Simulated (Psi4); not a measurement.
# UMP2/cc-pCVDZ (density fitting, density fitting for correlation, sweep point 2) run of NO2 (nitrogen dioxide), part 2 of 2

Psi4 1.11.

## Step 3: The distorted shape at the same level

Contents of no2.dat:

```
memory 1600 MB

molecule {
  0 2
  O      0.27001352    -2.48349508    -0.11396749
  N     -0.57955066    -0.43501306    -0.36218302
  O      0.08726755     2.08019162     0.26658366
  units bohr
  symmetry c1
}

set basis cc-pCVDZ
set reference uhf
set puream true
set scf_type df
set num_frozen_docc 0
set maxiter 150

E = energy('mp2')
```

On the command line:

```
psi4 -i no2.dat -o no2.out -n 1
```

no2.out:

```text
Psi4 1.11 release

   => Loading Basis Set <=

    Name: CC-PCVDZ
    Role: ORBITAL
    Keyword: BASIS

         ---------------------------------------------------------
                                   SCF
                              UHF Reference
                        1 Threads,   1525 MiB Core
         ---------------------------------------------------------

  ==> Geometry <==

    Molecular point group: c1
    Full point group: Cs

    Geometry (in Bohr), charge = 0, multiplicity = 2:

       Center              X                  Y                   Z               Mass
    ------------   -----------------  -----------------  -----------------  -----------------
         O            0.255607068574    -2.220206859133    -0.000000000000    15.994914619570
         N           -0.609008736796    -0.163002848677     0.000000000000    14.003074004430
         O            0.277562042580     2.362911025254     0.000000000000    15.994914619570

  Running in c1 symmetry.

  Rotational constants: A =      8.11084  B =      0.35712  C =      0.34206 [cm^-1]
  Rotational constants: A = 243156.80262  B =  10706.17929  C =  10254.66693 [MHz]
  Nuclear repulsion =   59.978273804639699

  Charge       = 0
  Multiplicity = 2
  Electrons    = 23
  Nalpha       = 12
  Nbeta        = 11

  ==> Algorithm <==

  SCF Algorithm Type is DF.
  DIIS enabled.
  MOM disabled.
  Fractional occupation disabled.
  Guess Type is SAD.
  Energy threshold   = 1.00e-08
  Density threshold  = 1.00e-08
  Integral threshold = 1.00e-12

  ==> Primary Basis <==

  Basis Set: CC-PCVDZ
    Blend: CC-PCVDZ
    Number of shells: 24
    Number of basis functions: 54
    Number of Cartesian functions: 57
    Spherical Harmonics?: true
    Max angular momentum: 2

   => Loading Basis Set <=

    Name: (CC-PCVDZ AUX)
    Role: JKFIT
    Keyword: DF_BASIS_SCF

  ==> Integral Setup <==

  DFHelper Memory: AOs need 0.006 GiB; user supplied 1.118 GiB.
  SCF_SUBTYPE=INCORE selected. In-core MEM_DF algorithm will be used.
  Using in-core AOs.

  ==> MemDFJK: Density-Fitted J/K Matrices <==

    J tasked:                   Yes
    K tasked:                   Yes
    wK tasked:                   No
    Memory [MiB]:              1144
    Algorithm:                 Core
    Schwarz Cutoff:           1E-12
    Mask sparsity (%):       2.8121
    Fitting Condition:        1E-10

   => Auxiliary Basis Set <=

  Basis Set: (CC-PCVDZ AUX)
    Blend: DEF2-UNIVERSAL-JKFIT
    Number of shells: 75
    Number of basis functions: 231
    Number of Cartesian functions: 279
    Spherical Harmonics?: true
    Max angular momentum: 4

  Minimum eigenvalue in the overlap matrix is 1.2096068697E-02.
  Reciprocal condition number of the overlap matrix is 3.7983615250E-03.
    Using symmetric orthogonalization.

  ==> Pre-Iterations <==

  SCF Guess: Superposition of Atomic Densities via on-the-fly atomic UHF (no occupation information).

   -------------------------
    Irrep   Nso     Nmo
   -------------------------
     A         54      54
   -------------------------
    Total      54      54
   -------------------------

  ==> Iterations <==

                           Total Energy        Delta E     RMS |[F,P]|

   @DF-UHF iter SAD:  -202.93255537212647   -2.02933e+02   0.00000e+00
   @DF-UHF iter   1:  -203.82306951869276   -8.90514e-01   1.14900e-02 ADIIS/DIIS
   @DF-UHF iter   2:  -203.80679302254694    1.62765e-02   1.27921e-02 ADIIS/DIIS
   @DF-UHF iter   3:  -203.98601938860187   -1.79226e-01   1.80541e-03 ADIIS/DIIS
   @DF-UHF iter   4:  -203.99197115329184   -5.95176e-03   1.19250e-03 ADIIS/DIIS
   @DF-UHF iter   5:  -203.99548415932455   -3.51301e-03   5.23230e-04 ADIIS/DIIS
   @DF-UHF iter   6:  -203.99725328762946   -1.76913e-03   2.96247e-04 ADIIS/DIIS
   @DF-UHF iter   7:  -203.99811761470218   -8.64327e-04   1.85300e-04 ADIIS/DIIS
   @DF-UHF iter   8:  -203.99851452283690   -3.96908e-04   1.40102e-04 ADIIS/DIIS
   @DF-UHF iter   9:  -203.99880300547517   -2.88483e-04   1.19908e-04 ADIIS/DIIS
   @DF-UHF iter  10:  -203.99918035956259   -3.77354e-04   1.03642e-04 ADIIS/DIIS
   @DF-UHF iter  11:  -203.99961342748279   -4.33068e-04   9.09706e-05 DIIS
   @DF-UHF iter  12:  -203.99989806098608   -2.84634e-04   8.34985e-05 DIIS
   @DF-UHF iter  13:  -204.00023101063886   -3.32950e-04   8.09689e-05 DIIS
   @DF-UHF iter  14:  -204.00036068242287   -1.29672e-04   7.75175e-05 DIIS
   @DF-UHF iter  15:  -204.00054503215452   -1.84350e-04   7.67558e-05 DIIS
   @DF-UHF iter  16:  -204.00068873722390   -1.43705e-04   7.60874e-05 DIIS
   @DF-UHF iter  17:  -204.00086504583965   -1.76309e-04   7.40522e-05 DIIS
   @DF-UHF iter  18:  -204.00132569871465   -4.60653e-04   6.74348e-05 DIIS
   @DF-UHF iter  19:  -204.00165557115173   -3.29872e-04   5.27608e-05 DIIS
   @DF-UHF iter  20:  -204.00169221457580   -3.66434e-05   3.21017e-05 DIIS
   @DF-UHF iter  21:  -204.00168324904075    8.96554e-06   6.89482e-05 DIIS
   @DF-UHF iter  22:  -204.00171227194380   -2.90229e-05   4.44086e-05 DIIS
   @DF-UHF iter  23:  -204.00171217915451    9.27893e-08   3.21616e-05 DIIS
   @DF-UHF iter  24:  -204.00170926153410    2.91762e-06   3.77700e-05 DIIS
   @DF-UHF iter  25:  -204.00172519466639   -1.59331e-05   2.09640e-05 DIIS
   @DF-UHF iter  26:  -204.00172942097447   -4.22631e-06   1.00624e-05 DIIS
   @DF-UHF iter  27:  -204.00173167482259   -2.25385e-06   2.10907e-06 DIIS
   @DF-UHF iter  28:  -204.00173183914276   -1.64320e-07   8.17259e-07 DIIS
   @DF-UHF iter  29:  -204.00173185620727   -1.70645e-08   4.72926e-07 DIIS
   @DF-UHF iter  30:  -204.00173186716253   -1.09553e-08   3.35370e-07 DIIS
   @DF-UHF iter  31:  -204.00173187358416   -6.42163e-09   2.35268e-07 DIIS
   @DF-UHF iter  32:  -204.00173187787146   -4.28730e-09   1.10943e-07 DIIS
   @DF-UHF iter  33:  -204.00173187878536   -9.13900e-10   3.44218e-08 DIIS
   @DF-UHF iter  34:  -204.00173187881683   -3.14628e-11   1.51819e-08 DIIS
   @DF-UHF iter  35:  -204.00173187882359   -6.76437e-12   4.16286e-09 DIIS
  Energy and wave function converged.

  ==> Post-Iterations <==

   @Spin Contamination Metric:   2.112957820E-01
   @S^2 Expected:                7.500000000E-01
   @S^2 Observed:                9.612957820E-01
   @S   Expected:                5.000000000E-01
   @S   Observed:                5.000000000E-01

    Orbital Energies [Eh]
    ---------------------

    Alpha Occupied:

       1A    -20.717588     2A    -20.685696     3A    -15.845000
       4A     -1.634491     5A     -1.414486     6A     -0.976953
       7A     -0.788851     8A     -0.781000     9A     -0.716629
      10A     -0.602311    11A     -0.543231    12A     -0.487264

    Alpha Virtual:

      13A      0.068757    14A      0.253289    15A      0.537788
      16A      0.860107    17A      0.878016    18A      0.884983
      19A      0.940447    20A      1.074700    21A      1.146093
      22A      1.181203    23A      1.185447    24A      1.253710
      25A      1.267748    26A      1.780059    27A      1.812866
      28A      1.863008    29A      1.865698    30A      1.919146
      31A      2.178536    32A      2.518696    33A      2.860742
      34A      2.863529    35A      2.874169    36A      2.907846
      37A      3.117450    38A      3.259291    39A      3.344879
      40A      3.512446    41A      3.746268    42A      3.950356
      43A     26.080962    44A     30.256854    45A     30.311892
      46A     30.847008    47A     34.266953    48A     34.408256
      49A     39.116250    50A     39.116722    51A     39.141656
      52A     39.149683    53A     39.298567    54A     39.653456

    Beta Occupied:

       1A    -20.728435     2A    -20.655468     3A    -15.818605
       4A     -1.623547     5A     -1.334857     6A     -0.918908
       7A     -0.735674     8A     -0.727301     9A     -0.705189
      10A     -0.520625    11A     -0.465345

    Beta Virtual:

      12A      0.061123    13A      0.086820    14A      0.303584
      15A      0.573004    16A      0.893255    17A      0.926014
      18A      0.936547    19A      0.959088    20A      1.078786
      21A      1.154310    22A      1.175930    23A      1.255264
      24A      1.262809    25A      1.302218    26A      1.819693
      27A      1.842852    28A      1.901779    29A      1.906707
      30A      1.938140    31A      2.208526    32A      2.555886
      33A      2.841339    34A      2.859220    35A      2.946202
      36A      2.957511    37A      3.123251    38A      3.312682
      39A      3.367425    40A      3.504354    41A      3.754231
      42A      3.973377    43A     26.101237    44A     30.274385
      45A     30.336111    46A     30.849864    47A     34.285247
      48A     34.403309    49A     39.095883    50A     39.121433
      51A     39.157862    52A     39.178211    53A     39.303430
      54A     39.653250

    Final Occupation by Irrep:
              A
    DOCC [    11 ]
    SOCC [     1 ]
    NA   [    12 ]
    NB   [    11 ]

  @DF-UHF Final Energy:  -204.00173187882359

   => Energetics <=

    Nuclear Repulsion Energy =             59.9782738046396986
    One-Electron Energy =                -398.5325592089620272
    Two-Electron Energy =                 134.5525535254987517
    Total Energy =                       -204.0017318788235912

  UHF NO Occupations:
  HONO-2 :   10  A 1.9755420
  HONO-1 :   11  A 1.9189191
  HONO-0 :   12  A 1.0000000
  LUNO+0 :   13  A 0.0810809
  LUNO+1 :   14  A 0.0244580
  LUNO+2 :   15  A 0.0013470
  LUNO+3 :   16  A 0.0009154

Computation Completed

Properties will be evaluated at   0.000000,   0.000000,   0.000000 [a0]

Properties computed using the SCF density matrix

 Multipole Moments:

 ------------------------------------------------------------------------------------
     Multipole            Electronic (a.u.)      Nuclear  (a.u.)        Total (a.u.)
 ------------------------------------------------------------------------------------

 L = 1.  Multiply by 2.5417464519 to convert [e a0] to [Debye]
 Dipole X            :         -0.0610121            0.0022917           -0.0587203
 Dipole Y            :         -0.3295922            0.0006134           -0.3289788
 Dipole Z            :          0.0000000           -0.0000000            0.0000000
 Magnitude           :                                                    0.3341783

 ------------------------------------------------------------------------------------

	total time  =          0 seconds =       0.00 minutes

  //>>>>>>>>>>>>>>>>>>>>>>>>>>>>>>>>>>>//
  //               DFMP2               //
  //<<<<<<<<<<<<<<<<<<<<<<<<<<<<<<<<<<<//

   => Loading Basis Set <=

    Name: (CC-PCVDZ AUX)
    Role: RIFIT
    Keyword: DF_BASIS_MP2

	 --------------------------------------------------------
	                          DF-MP2
	      2nd-Order Density-Fitted Moller-Plesset Theory
	              UMP2 Wavefunction,   1 Threads

	 --------------------------------------------------------

	 --------------------------------------------------------
	                 NBF =    54, NAUX =   423
	 --------------------------------------------------------
	   CLASS    FOCC     OCC    AOCC    AVIR     VIR    FVIR
	   ALPHA       0      12      12      42      42       0
	    BETA       0      11      11      43      43       0
	 --------------------------------------------------------

	-----------------------------------------------------------
	 ==================> DF-MP2 Energies <====================
	-----------------------------------------------------------
	 Reference Energy          =    -204.0017318788235912 [Eh]
	 Singles Energy            =      -0.0000000000000000 [Eh]
	 Same-Spin Energy          =      -0.1560143503432371 [Eh]
	 Opposite-Spin Energy      =      -0.4758203386976035 [Eh]
	 Correlation Energy        =      -0.6318346890408406 [Eh]
	 Total Energy              =    -204.6335665678644204 [Eh]
	-----------------------------------------------------------
	 ================> DF-SCS-MP2 Energies <==================
	-----------------------------------------------------------
	 SCS Same-Spin Scale       =       0.3333333333333333 [-]
	 SCS Opposite-Spin Scale   =       1.2000000000000000 [-]
	 SCS Same-Spin Energy      =      -0.0520047834477457 [Eh]
	 SCS Opposite-Spin Energy  =      -0.5709844064371242 [Eh]
	 SCS Correlation Energy    =      -0.6229891898848700 [Eh]
	 SCS Total Energy          =    -204.6247210687084532 [Eh]
	-----------------------------------------------------------

	total time  =          0 seconds =       0.00 minutes

    Psi4 run time: 0:00:00.58
```

Wall time 1.1 s (1 thread of AMD EPYC 9R45 (Zen 5), shared host); peak memory 0.21 GiB.

## Step 4: Results

This closing draws on all 2 parts.

At UMP2/cc-pCVDZ (density fitting, density fitting for correlation, sweep point 2):

| quantity | value |
| --- | --- |
| first shape: total energy | -204.70388 Eh |
| first shape: HOMO energy (Hartree–Fock orbitals) (highest over α and β) | -13.17 eV |
| first shape: LUMO energy (Hartree–Fock orbitals) (lowest over α and β) | 1.82 eV |
| first shape: correlation energy | -652.4 mEh |
| first shape: ⟨S²⟩ of the reference determinant | 0.767 |
| distorted shape: total energy | -204.63357 Eh |
| distorted shape: HOMO energy (Hartree–Fock orbitals) (highest over α and β) | -12.66 eV |
| distorted shape: LUMO energy (Hartree–Fock orbitals) (lowest over α and β) | 1.66 eV |
| distorted shape: correlation energy | -631.8 mEh |
| distorted shape: ⟨S²⟩ of the reference determinant | 0.961 |
| energy change with the N2–O3 bond stretched from 1.181 to 1.417 Å | 1.913 eV |

What this shows: With the N2–O3 bond stretched from 1.181 to 1.417 Å the energy rises by 1.91 eV (185 kJ/mol). The first shape isn't relaxed at this level, so the change isn't measured from a minimum. ⟨S²⟩ (distorted shape) is 0.96 where a pure doublet has 0.75: the reference is spin-contaminated.
